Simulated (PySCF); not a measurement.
**One shape, several levels: LiCl (SMILES [Li][Cl])**

Aim: a comparison of 6 runs (r2SCAN/STO-6G, wB97X-V/STO-6G, MP2/STO-6G, CCSDT/STO-6G, NEVPT2(10,8)/STO-6G, UCCSD(T)/STO-6G) of LiCl. 

Program for the calculation: PySCF 2.14.0.

15 further runs of the same task are left out: 3 that didn't finish, 12 set aside as unsound or not needed.

### Step 1. The structure to begin with

LiCl has 2 atoms, charge 0, and is taken as a singlet. SMILES: `[Li][Cl]`. The Li1–Cl2 distance was set to 3.021 Å, away from the relaxed value.

Bond lengths: Li1–Cl2 3.021 Å.

### Step 2. A single-point energy at r2SCAN/STO-6G (run 1)

Input file input.xyz:

```xyz
2

Li     1.714125    -0.612222     0.861602
Cl    -0.857060     0.306110    -0.430800
```

Input file run.py:

```python
from pyscf import gto, dft

mol = gto.Mole()
mol.atom = 'input.xyz'
mol.basis = 'sto-6g'
mol.max_memory = 1860
mol.verbose = 4
mol.charge = 0
mol.build()

mf = dft.RKS(mol)
mf.xc = 'r2scan'
mf.grids.level = 5
mf.conv_tol = 1e-10
mf.kernel()
if not mf.converged:
    mf = mf.newton().run(mf.mo_coeff, mf.mo_occ)

etot = mf.e_tot
print('E = %.10f Eh' % etot)
```

Run with:

```console
$ OMP_NUM_THREADS=1 python run.py
```

Output:

```text
PySCF version 2.14.0

[INPUT] num. atoms = 2
[INPUT] num. electrons = 20
[INPUT] charge = 0
[INPUT] spin (= nelec alpha-beta = 2S) = 0
[INPUT] symmetry False subgroup None
[INPUT] Mole.unit = angstrom
[INPUT] Symbol           X                Y                Z      unit          X                Y                Z       unit  Magmom
[INPUT]  1 Li     1.714125000000  -0.612222000000   0.861602000000 AA    3.239226793270  -1.156931907433   1.628191808378 Bohr   0.0
[INPUT]  2 Cl    -0.857060000000   0.306110000000  -0.430800000000 AA   -1.619608672320   0.578464063991  -0.814094014463 Bohr   0.0

nuclear repulsion = 8.93436526514576
number of shells = 8
number of NR pGTOs = 84
number of NR cGTOs = 14
basis = sto-6g
ecp = {}

[... 37 lines left out ...]
WARN: HOMO 0.0153692769376639 == LUMO 0.0153714896376534
[... 18 lines left out ...]
converged SCF energy = -466.086464277811
E = -466.0864642778 Eh
```

Run time: 2 s. Hardware: 1 thread of Arm Neoverse V1, shared host; peak memory 0.16 GiB.

### Step 3. A single-point energy at wB97X-V/STO-6G (run 2)

Input file input.py:

```python
from pyscf import gto, dft

system = gto.M(
    atom='''
Li     3.239227    -1.156932     1.628192
Cl    -1.619609     0.578464    -0.814094
''',
    max_memory=1860,
    unit='bohr',
    basis='sto-6g',
    verbose=4,
)

myscf = dft.RKS(system)
myscf.xc = 'wb97x-v'
myscf.grids.level = 5
myscf.conv_tol = 1e-10
myscf.nlcgrids.level = 1
myscf.kernel()
if not myscf.converged:
    myscf = myscf.newton().run(myscf.mo_coeff, myscf.mo_occ)

energy = myscf.e_tot
print('E(%s) = %.9f' % ('WB97X-V', energy))
```

Run with:

```console
$ OMP_NUM_THREADS=1 python input.py
```

Output:

```text
PySCF version 2.14.0

[INPUT] num. atoms = 2
[INPUT] num. electrons = 20
[INPUT] charge = 0
[INPUT] spin (= nelec alpha-beta = 2S) = 0
[INPUT] symmetry False subgroup None
[INPUT] Mole.unit = bohr
[INPUT] Symbol           X                Y                Z      unit          X                Y                Z       unit  Magmom
[INPUT]  1 Li     1.714125109397  -0.612222048984   0.861602101402 AA    3.239227000000  -1.156932000000   1.628192000000 Bohr   0.0
[INPUT]  2 Cl    -0.857060173401   0.306109966138  -0.430799992347 AA   -1.619609000000   0.578464000000  -0.814094000000 Bohr   0.0

nuclear repulsion = 8.93436442095028
number of shells = 8
number of NR pGTOs = 84
number of NR cGTOs = 14
basis = sto-6g
ecp = {}

[... 62 lines left out ...]
converged SCF energy = -466.032453197907
E(WB97X-V) = -466.032453198
```

Run time: 7.2 s. Hardware: 1 thread of Arm Neoverse V1, shared host; peak memory 0.16 GiB.

Run 3 isn't shown in full; the table further down has it.

### Step 4. A single-point energy at CCSDT/STO-6G (run 4)

Input file start.xyz:

```xyz
2
ClLi
Li     1.714125    -0.612222     0.861602
Cl    -0.857060     0.306110    -0.430800
```

Input file calc.py:

```python
from pyscf import gto, scf, cc

mol = gto.Mole()
mol.atom = 'start.xyz'
mol.verbose = 3
mol.basis = 'sto-6g'
mol.max_memory = 1860
mol.spin = 0
mol.build()

mf = scf.RHF(mol)
mf.conv_tol = 1e-10
mf.kernel()
if not mf.converged:
    mf = mf.newton().run(mf.mo_coeff, mf.mo_occ)

mycc = cc.CCSDT(mf, frozen=5)
mycc.kernel()
e_final = mycc.e_tot
print('E(%s) = %.9f' % ('CCSDT', e_final))
```

Run with:

```console
$ OMP_NUM_THREADS=1 python calc.py
```

Output:

```text
converged SCF energy = -465.386649138639
_make_eris_incore_RCCSDT

WARN: A large `blksize` is being used, which may cause large memory consumption
      for storing contraction intermediates. If memory is sufficient, consider using
      `pyscf.cc.rccsdt_highm.RCCSDT` instead.

WARN: A large `blksize_oovv` is being used, which may cause large memory consumption
      for storing contraction intermediates. If memory is sufficient, consider using
      `pyscf.cc.rccsdt_highm.RCCSDT` instead.

WARN: A large `blksize_oooo` is being used, which may cause large memory consumption
      for storing contraction intermediates. If memory is sufficient, consider using
      `pyscf.cc.rccsdt_highm.RCCSDT` instead.

RCCSDT converged
E(RCCSDT) = -465.4103232883433   E_corr = -0.02367414970405222
E_corr(same-spin) = -0.00298706219318611
E_corr(oppo-spin) = -0.0206870875108661
E(CCSDT) = -465.410323288
```

It took 1.1 s on 1 thread of Arm Neoverse V1, shared host; peak memory 0.1 GiB.

Run 5 isn't shown in full; the table further down has it.

### Step 5. A single-point energy at UCCSD(T)/STO-6G (run 6)

Input file input.py:

```python
from pyscf import gto, scf, cc

mol = gto.Mole()
mol.atom = '''
Li     3.239227    -1.156932     1.628192
Cl    -1.619609     0.578464    -0.814094
'''
mol.verbose = 3
mol.max_memory = 1860
mol.unit = 'bohr'
mol.basis = 'sto-6g'
mol.build()

hf = scf.UHF(mol)
hf.conv_tol = 1e-10
hf.kernel()
if not hf.converged:
    hf = hf.newton().run(hf.mo_coeff, hf.mo_occ)
for _ in range(3):
    mo, _, stable, _ = hf.stability(return_status=True)
    if stable:
        break
    hf.kernel(hf.make_rdm1(mo, hf.mo_occ))

mycc = cc.CCSD(hf, frozen=5)
mycc.kernel()
e_t = mycc.ccsd_t()
e_tot = mycc.e_tot + e_t
print('E(%s) = %.9f' % ('CCSD(T)', e_tot))
```

Run with:

```console
$ OMP_NUM_THREADS=1 python input.py
```

Output:

```text
converged SCF energy = -465.386649108372  <S^2> = 1.2260415e-11  2S+1 = 1
<class 'pyscf.scf.uhf.UHF'> wavefunction is stable in the internal stability analysis
E(UCCSD) = -465.4073855787107  E_corr = -0.02073647033829155
UCCSD(T) correction = -0.00243359742848316
E(CCSD(T)) = -465.409819176
```

It took 1.1 s on 1 thread of Arm Neoverse V1, shared host; peak memory 0.12 GiB.

### Step 6. All runs side by side

| run | level | nlc grid | integration grid | energy (Eh) | dipole moment (D) of the reference | HOMO energy (eV) | LUMO energy (eV) | wall time |
| --- | --- | --- | --- | --- | --- | --- | --- | --- |
| 1 | r2SCAN/STO-6G | – | 5 | -466.086464 | 8.26 | -2.77 | -1.40 | 2 s |
| 2 | wB97X-V/STO-6G | 1 | 5 | -466.032453 | 9.01 | -6.08 | 0.18 | 7.2 s |
| 3 | MP2/STO-6G | – | – | -465.400841 | 9.64 | -6.72 | 0.55 | 0.87 s |
| 4 | CCSDT/STO-6G | – | – | -465.410323 | 9.64 | -6.72 | 0.55 | 1.1 s |
| 5 | NEVPT2(10,8)/STO-6G | – | – | -465.410388 | 9.64 | -6.72 | 0.55 | 2.9 s |
| 6 | UCCSD(T)/STO-6G | – | – | -465.409819 | 9.64 | -6.72 | 0.55 | 1.1 s |

### Step 7. Results

```
                                          quantity          value
                               run 6: total energy  -465.40982 Eh
       run 6: dipole moment (Hartree–Fock density)         9.64 D
        run 6: HOMO energy (Hartree–Fock orbitals)       -6.72 eV
        run 6: LUMO energy (Hartree–Fock orbitals)        0.55 eV
      run 6: HOMO–LUMO gap (Hartree–Fock orbitals)        7.27 eV
run 6: correlation energy (5 core orbitals frozen)      -23.2 mEh
                             run 6: (T) correction      -2.43 mEh
                              run 6: T1 diagnostic          0.037
```

Totals of different functionals can't be ranked against each other. In runs 1, 2, 3, 4, 5, 6 the basis is minimal, so the values are rough. All runs together took 15 s, the longest 7.2 s.
